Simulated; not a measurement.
## Strength of the C–H bond: C3H6 → C3H5 + H

Species: C3H6 (propene) `C=CC`, singlet; C3H5 `[CH2]C=C`, doublet; H atom, doublet. 

Shapes, held fixed at every level: PBE0-D4/def2-TZVP. Flexible molecules stand in one conformer, not always the lowest. Programs: an electronic-structure code. The zero-point and thermal change to 298 K, harmonic and unscaled (PBE0-D4/def2-TZVP), is -30.0 kJ/mol.

Problem. Estimate ΔH(298 K) of this reaction.

Solution. B2PLYP/def2-TZVPP gives ΔH(298 K) = +358.3 kJ/mol; the levels span +337.8 to +392.8. The median of the levels is +355.8. No measured value is set beside it here. Spin contamination: C3H5 (⟨S²⟩ up to 0.95). Open shells run unrestricted unless RO is named. Core time is wall time times threads, on shared x86 and Arm servers, and rough.

```json
{"level": "SPW92/def2-TZVPP", "kind": "LDA", "ΔH(298 K) (kJ/mol)": "+392.8", "core time (sum over the molecules)": "3.3 s"}
{"level": "PBE-D4/def2-TZVPP", "kind": "GGA", "ΔH(298 K) (kJ/mol)": "+346.9", "core time (sum over the molecules)": "6.9 s"}
{"level": "r2SCAN-D4/def2-TZVPP", "kind": "meta-GGA", "ΔH(298 K) (kJ/mol)": "+337.8", "core time (sum over the molecules)": "13 s"}
{"level": "B3LYP-D4/def2-TZVPP", "kind": "global hybrid", "ΔH(298 K) (kJ/mol)": "+353.2", "core time (sum over the molecules)": "9 s"}
{"level": "r2SCAN0-D4/def2-TZVPP", "kind": "global hybrid", "ΔH(298 K) (kJ/mol)": "+338.2", "core time (sum over the molecules)": "13 s"}
{"level": "wB97M-V/def2-TZVPP", "kind": "range-separated hybrid", "ΔH(298 K) (kJ/mol)": "+364.9", "core time (sum over the molecules)": "25 s"}
{"level": "wB97X-V/def2-TZVPP", "kind": "range-separated hybrid", "ΔH(298 K) (kJ/mol)": "+362.3", "core time (sum over the molecules)": "20 s"}
{"level": "B2PLYP/def2-TZVPP", "kind": "double hybrid", "ΔH(298 K) (kJ/mol)": "+358.3", "core time (sum over the molecules)": "12 s"}
```

Timing: 26 timed runs behind this (inputs of 4 to 11 atoms) took 0.4 to 70 s of wall time each (median 3.1 s), on 2 to 4 threads of Intel Xeon Platinum 8488C (where recorded). For example: PBE-D4/def2-TZVPP single point (3 runs, 8 to 11 atoms), 1.1 to 2.4 s each on 2 to 4 threads; PBE0-D4/def2-TZVP vibrational analysis (2 runs, 8 to 9 atoms), 38 to 70 s each on 2 threads. Each time covers all that its run computed. Some hosts were shared, so the times are rough. The program was a development build.
